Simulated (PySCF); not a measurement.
```xyz
12

C      1.4549    -0.0647    -0.2004
C      0.0547    -0.5348     0.0809
C     -1.1043     0.0961    -0.6242
C     -0.8915     0.3395     0.8415
H      1.4712     1.0117    -0.3816
H      1.8692    -0.5556    -1.0829
H      2.1194    -0.2693     0.6410
H     -0.0352    -1.5979     0.2705
H     -0.8921     0.9089    -1.3061
H     -1.9337    -0.5293    -0.9228
H     -1.5762    -0.1203     1.5402
H     -0.5365     1.3158     1.1440
```

Charge 0, multiplicity 1.

Give the Mulliken and meta-Löwdin atomic charges from CAM-B3LYP-D3(BJ)/def2-TZVP run with PySCF.


```tsv
atom	Mulliken (e)	meta-Löwdin (e)
C1	-0.36	-0.33
C2	-0.05	-0.08
C3	-0.23	-0.24
C4	-0.23	-0.24
H5	0.11	0.11
H6	0.12	0.11
H7	0.12	0.11
H8	0.10	0.11
H9	0.11	0.11
H10	0.11	0.12
H11	0.11	0.12
H12	0.11	0.11
```
